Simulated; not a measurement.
Molecule: NO2 (charge 0, doublet). It need not be the lowest isomer of its formula. SMILES: O=[N+][O-]
Coordinates optimised at B3LYP-D3(BJ)/def2-TZVP:
```
N
O 1 1.1906
O 1 1.1906 2 134.41
```
Charge 0, spin multiplicity 2.

Computed values are from the program. Correlated levels leave the core frozen unless marked. Open shells are spin-unrestricted. Spin-orbit coupling is left out. Non-relativistic. CBS marks a two-point X^-3 extrapolation of the correlation energy; Hartree-Fock from the larger set.

```json
{
 "atomisation energy De": "225.2 kcal/mol at CCSD(T)/CBS(cc-pVTZ,cc-pVQZ)",
 "total_energy": "-204.8965 Eh at CCSD(T)/CBS(cc-pVTZ,cc-pVQZ)",
 "dipole_moment": "0.34 D at CCSD(T)/aug-cc-pVDZ",
 "T1 diagnostic": "0.024 at CCSD/cc-pVQZ",
 "measured enthalpy of formation, 298 K": "8.1 kcal/mol (Active Thermochemical Tables 1.112 (ions: stationary electron), as tabulated in the package chemicals)"
}
```
